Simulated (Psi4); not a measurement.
# MP2/def2-TZVPD (sweep point 8) run of BHF2 (SMILES FBF)

What is the vertical singlet–triplet gap of BHF2 at MP2/def2-TZVPD (sweep point 8)? The job is set up through a Python script.

Program for the calculation: Psi4 1.11.

2 further runs of the same task are left out: 2 set aside as unsound or not needed.

### 1 The structure to begin with

The species is BHF2 (4 atoms), meant as a singlet with charge 0. SMILES: `FBF`. The coordinates come from a PBE0-D4/def2-TZVP relaxation.

Bond lengths: F1–B2 1.313 Å, B2–F3 1.313 Å, B2–H4 1.191 Å. Angles: F1–B2–F3 118.1°, F1–B2–H4 121.0°, F3–B2–H4 121.0°.

### 2 A single-point energy at MP2/def2-TZVPD (sweep point 8)

run.py

```python
import psi4

psi4.set_memory('1600 MB')
psi4.set_num_threads(1)
psi4.set_output_file('output.dat', False)

m = psi4.geometry("""
F      1.154300     0.456900    -0.361900
B     -0.001900    -0.031000     0.025200
F     -1.095400     0.528700    -0.438900
H     -0.057000    -0.954600     0.775600
units angstrom
symmetry c1
""")

psi4.set_options(dict(puream=True, scf_type='pk', num_frozen_docc=3, mp2_type='conv'))

e = psi4.energy('mp2/def2-TZVPD')
print(f'mp2/def2-TZVPD energy: {e:.10f} Eh')
for k, v in sorted(psi4.core.scalar_variables().items()):
    print(f'{k:45s} {v:18.10f}')
```

Started as:

```console
$ python run.py
```

output.dat:

```text
[...]
  Running in c1 symmetry.
[...]
  Nuclear repulsion =   61.888554759542060
[...]
  Multiplicity = 1
[...]
  Nalpha       = 12
  Nbeta        = 12
[...]
    Number of basis functions: 126
[...]
   @RHF iter   1:  -224.31983876593739   -9.00544e-01   3.07483e-03 DIIS/ADIIS
[...]
   @RHF iter  10:  -224.36630588945411   -2.16005e-12   4.60989e-09 DIIS
[...]
    Orbital Energies [Eh]
    ---------------------
    Doubly Occupied:
       1A    -26.321289     2A    -26.321248     3A     -7.720177
       4A     -1.653922     5A     -1.622239     6A     -0.831381
       7A     -0.769475     8A     -0.750107     9A     -0.720467
      10A     -0.666826    11A     -0.660326    12A     -0.560078
[...]
  @RHF Final Energy:  -224.36630588945411
   => Energetics <=
    Nuclear Repulsion Energy =             61.8885547595420604
    One-Electron Energy =                -435.3146543576174281
    Two-Electron Energy =                 149.0597937086212710
    Total Energy =                       -224.3663058894541109
[...]
 Multipole Moments:
 ------------------------------------------------------------------------------------
     Multipole            Electronic (a.u.)      Nuclear  (a.u.)        Total (a.u.)
 ------------------------------------------------------------------------------------
 L = 1.  Multiply by 2.5417464519 to convert [e a0] to [Debye]
 Dipole X            :          0.0467050           -0.0675938           -0.0208888
 Dipole Y            :          0.7865823           -1.1322755           -0.3456932
 Dipole Z            :         -0.6390554            0.9199550            0.2808995
 Magnitude           :                                                    0.4459200
[...]
	SCS-MP2 Total Energy (a.u.)        :  -224.94984997825321
	SOS-MP2 Total Energy (a.u.)        :  -224.89900150505565
	SCSN-MP2 Total Energy (a.u.)       :  -224.63478582793709
[...]
	SOS-PI-MP2 Total Energy (a.u.)     :  -224.98778410765593
[...]
	MP2 Total Energy (a.u.)            :  -224.96276432204803
[...]
```

On the terminal:

```text
mp2/def2-TZVPD energy: -224.9627643220 Eh
CURRENT CORRELATION ENERGY                         -0.5964584326
CURRENT ENERGY                                   -224.9627643220
CURRENT REFERENCE ENERGY                         -224.3663058895
DD SOLVATION ENERGY                                 0.0000000000
HF KINETIC ENERGY                                 224.2264648315
HF POTENTIAL ENERGY                              -448.5927707209
HF TOTAL ENERGY                                  -224.3663058895
HF VIRIAL RATIO                                     2.0006236599
MP2 CORRELATION ENERGY                             -0.5964584326
MP2 DOUBLES ENERGY                                 -0.5964584326
MP2 OPPOSITE-SPIN CORRELATION ENERGY               -0.4439130130
MP2 SAME-SPIN CORRELATION ENERGY                   -0.1525454196
MP2 SINGLES ENERGY                                  0.0000000000
MP2 TOTAL ENERGY                                 -224.9627643220
NUCLEAR REPULSION ENERGY                           61.8885547595
ONE-ELECTRON ENERGY                              -435.3146543576
PCM POLARIZATION ENERGY                             0.0000000000
PE ENERGY                                           0.0000000000
SCF ITERATION ENERGY                             -224.3663058895
SCF ITERATIONS                                     10.0000000000
SCF TOTAL ENERGY                                 -224.3663058895
SCS(N)-MP2 CORRELATION ENERGY                      -0.2684799385
SCS(N)-MP2 TOTAL ENERGY                          -224.6347858279
SCS-MP2 CORRELATION ENERGY                         -0.5835440888
SCS-MP2 TOTAL ENERGY                             -224.9498499783
SCS-MP2-VDW CORRELATION ENERGY                     -0.6444813664
SCS-MP2-VDW TOTAL ENERGY                         -225.0107872559
SOS-MP2 CORRELATION ENERGY                         -0.5326956156
SOS-MP2 TOTAL ENERGY                             -224.8990015051
SOS-PI-MP2 CORRELATION ENERGY                      -0.6214782182
SOS-PI-MP2 TOTAL ENERGY                          -224.9877841077
TWO-ELECTRON ENERGY                               149.0597937086
```

Run time: 6.9 s. Hardware: 1 thread of AMD EPYC 9R45 (Zen 5), shared host; peak memory 0.99 GiB.

### 3 The triplet at the same level

bf2h.py

```python
import psi4

psi4.set_memory('1600 MB')
psi4.set_num_threads(1)
psi4.set_output_file('run.log', False)

mol = psi4.geometry("""
0 3
F      1.154300     0.456900    -0.361900
B     -0.001900    -0.031000     0.025200
F     -1.095400     0.528700    -0.438900
H     -0.057000    -0.954600     0.775600
symmetry c1
""")

psi4.set_options({
    'reference': 'uhf',
    'puream': True,
    'scf_type': 'pk',
    'num_frozen_docc': 3,
    'mp2_type': 'conv',
    'maxiter': 150,
})

e = psi4.energy('mp2/def2-TZVPD')
print('E =', round(e, 9))
```

Started as:

```console
$ python bf2h.py
```

run.log:

```text
[...]
  Running in c1 symmetry.
[...]
  Nuclear repulsion =   61.888554759542060
[...]
  Multiplicity = 3
[...]
  Nalpha       = 13
  Nbeta        = 11
[...]
    Number of basis functions: 126
[...]
   @UHF iter   1:  -224.00421191555310   -5.84917e-01   3.04886e-03 ADIIS/DIIS
[...]
   @UHF iter  14:  -224.07266401887060   -5.79803e-12   4.75004e-09 DIIS
[...]
   @S^2 Observed:                2.005048061E+00
[...]
    Orbital Energies [Eh]
    ---------------------
    Alpha Occupied:
       1A    -26.315814     2A    -26.315790     3A     -7.720715
       4A     -1.651126     5A     -1.620682     6A     -0.905939
       7A     -0.797066     8A     -0.765208     9A     -0.743554
      10A     -0.688907    11A     -0.672109    12A     -0.656397
      13A     -0.254496
    Alpha Virtual:
      14A      0.039229    15A      0.089150    16A      0.098928
      17A      0.138865    18A      0.145818    19A      0.152186
      20A      0.159689    21A      0.184634    22A      0.189121
      23A      0.193831    24A      0.224988    25A      0.239658
[...]
  @UHF Final Energy:  -224.07266401887060
   => Energetics <=
    Nuclear Repulsion Energy =             61.8885547595420604
    One-Electron Energy =                -435.0771115330983321
    Two-Electron Energy =                 149.1158927546856887
    Total Energy =                       -224.0726640188705971
  UHF NO Occupations:
  HONO-2 :   11  A 1.9991288
  HONO-1 :   12  A 1.0000000
[...]
 Multipole Moments:
 ------------------------------------------------------------------------------------
     Multipole            Electronic (a.u.)      Nuclear  (a.u.)        Total (a.u.)
 ------------------------------------------------------------------------------------
 L = 1.  Multiply by 2.5417464519 to convert [e a0] to [Debye]
 Dipole X            :          0.0182640           -0.0675938           -0.0493297
 Dipole Y            :          0.3091432           -1.1322755           -0.8231323
 Dipole Z            :         -0.2512322            0.9199550            0.6687227
 Magnitude           :                                                    1.0616828
[...]
	SCS-MP2 Total Energy (a.u.)        :  -224.63729965438861
	SOS-MP2 Total Energy (a.u.)        :  -224.58412344590542
	SCSN-MP2 Total Energy (a.u.)       :  -224.35343439966186
[...]
	SOS-PI-MP2 Total Energy (a.u.)     :  -224.66936668374456
[...]
	MP2 Total Energy (a.u.)            :  -224.65840883351584
[...]
```

On the terminal:

```text
E = -224.658408834
```

It took 9.6 s on 1 thread of AMD EPYC 9R45 (Zen 5), shared host; peak memory 0.99 GiB.

### 4 Results

Level: MP2/def2-TZVPD (sweep point 8), 3 core orbitals frozen.

| quantity | value |
| --- | --- |
| singlet: total energy | -224.96276 Eh |
| singlet: HOMO energy (Hartree–Fock orbitals) | -15.24 eV |
| singlet: LUMO energy (Hartree–Fock orbitals) | 1.31 eV |
| singlet: HOMO–LUMO gap (Hartree–Fock orbitals) | 16.55 eV |
| singlet: correlation energy (3 core orbitals frozen) | -596.5 mEh |
| triplet: total energy | -224.65841 Eh |
| triplet: HOMO energy (Hartree–Fock orbitals) (highest over α and β) | -6.93 eV |
| triplet: LUMO energy (Hartree–Fock orbitals) (lowest over α and β) | -3.80 eV |
| triplet: correlation energy (3 core orbitals frozen) | -585.7 mEh |
| triplet: ⟨S²⟩ of the reference determinant | 2.005 |
| vertical energy of the triplet above the singlet | 8.282 eV |

What this shows: At this shape the triplet lies 8.28 eV (191 kcal/mol) above the singlet.
